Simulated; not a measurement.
CsCl-type TlCl was calculated with r²SCAN+rVV10 (plane waves, PAW).

Run with plane-wave cutoff 500 eV, 8×8×8 k mesh, gaussian smearing 0.02 eV, scalar-relativistic PAW data made under PBE.

Cell (relaxed at this level):

```xyz
2
Lattice="3.7935 0.0000 0.0000 0.0000 3.7935 0.0000 0.0000 0.0000 3.7935" Properties=species:S:1:pos:R:3 pbc="T T T"
Tl     0.0000     0.0000     0.0000
Cl     1.8968     1.8968     1.8968
```

Task: Estimate the band gap that the calculation returns.

Result: 
- band gap: 2.36 eV (on the SCF k mesh)

Spin–orbit coupling is not included; with these elements it can move the gap by several tenths of an eV or more.

Computing time: very roughly 28 core-seconds.

The program is an electronic-structure code.
